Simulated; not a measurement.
The input, for the program:

```yaml
crystal:
  periodic: [false, false, false]
  atoms:
    - {symbol: Si, position_ang: [0.000000, 0.000000, 2.729800]}
    - {symbol: Al, position_ang: [0.000000, 0.000000, -0.320041]}
    - {symbol: H, position_ang: [0.000000, 0.000000, -2.409759]}
basis:
  gaussian: {orbitals: 6-31G, fitting: {mean_field: def2-universal-jkfit}}
magnetization: {spin_polarized: false, initial_magnetization: 2}
correlation: {method: fic_mrcisd_q, electrons: outside_noble_gas, active_space: {window: {electrons: 2, orbitals: 3}}}
scf: {lower_state_search: off}
```

```sh
$ dft run in.yaml --threads 1 --pin off --events-out ev --progress --plain --max-ram 2393MiB
```

Output:

```
these checks for a lower state are left out or cut short: stability, starts, cluster_reference, orbital_swaps, neighbouring_geometries, increment
274 factors; integrals over basis functions are off by at most 1.2e-1 eV
mean field evaluation 1: about -14455.3151 eV, gradient 6.7e0 eV
mean field evaluation 2: about -14455.9162 eV, gradient 3.1e0 eV
mean field evaluation 4: about -14456.0346 eV, gradient 5.1e-1 eV
mean field evaluation 8: about -14456.0382 eV, gradient 2.4e-6 eV
mean field -14456.03817670 eV, -531.2496043390 hartree, gradient 2.4e-6 eV, S^2 2.000000; 0 other end points of the search recorded, 0 dependent functions left out
reference -14456.03817670 eV, -531.2496043390 hartree; 15, 13 occupied and 13, 15 virtual orbitals, 274 factors
state -14456.03817670 eV, -531.2496043390 hartree
contracted CI cycle   1: correlation 0.00000000 eV, 0.0000000000 hartree, residual 7.31e0 eV
contracted CI cycle   2: correlation -2.00483733 eV, -0.0736764131 hartree, residual 1.62e0 eV
contracted CI cycle   3: correlation -2.12920683 eV, -0.0782469078 hartree, residual 6.33e-1 eV
contracted CI cycle   4: correlation -2.14786432 eV, -0.0789325579 hartree, residual 3.05e-1 eV
contracted CI cycle   5: correlation -2.15288745 eV, -0.0791171543 hartree, residual 1.48e-1 eV
contracted CI cycle   6: correlation -2.15397281 eV, -0.0791570407 hartree, residual 7.00e-2 eV
contracted CI cycle   7: correlation -2.15421366 eV, -0.0791658918 hartree, residual 3.16e-2 eV
contracted CI cycle   8: correlation -2.15426393 eV, -0.0791677391 hartree, residual 1.40e-2 eV
contracted CI cycle   9: correlation -2.15427272 eV, -0.0791680621 hartree, residual 5.59e-3 eV
contracted CI cycle  10: correlation -2.15427400 eV, -0.0791681092 hartree, residual 2.26e-3 eV
contracted CI cycle  11: correlation -2.15427416 eV, -0.0791681153 hartree, residual 8.13e-4 eV
state -14456.03817670 eV, -531.2496043390 hartree; corrected -14458.45999562 eV, -531.3386045430 hartree
WARN: 1 active orbitals are nearly empty or full. The corrections depend on them more than the energy does, and are more stable in an active space without them
Total energy: -14458.45999562 eV, -531.3386045430 hartree
Checks for a lower state left out: stability, starts, cluster_reference, orbital_swaps, neighbouring_geometries, increment
```

Natural occupations: 1.0000 1.0000 0.0000.

Ran on 1 thread of Arm Neoverse V1, shared host: 0.3 s wall, 0.07 GiB peak host memory.
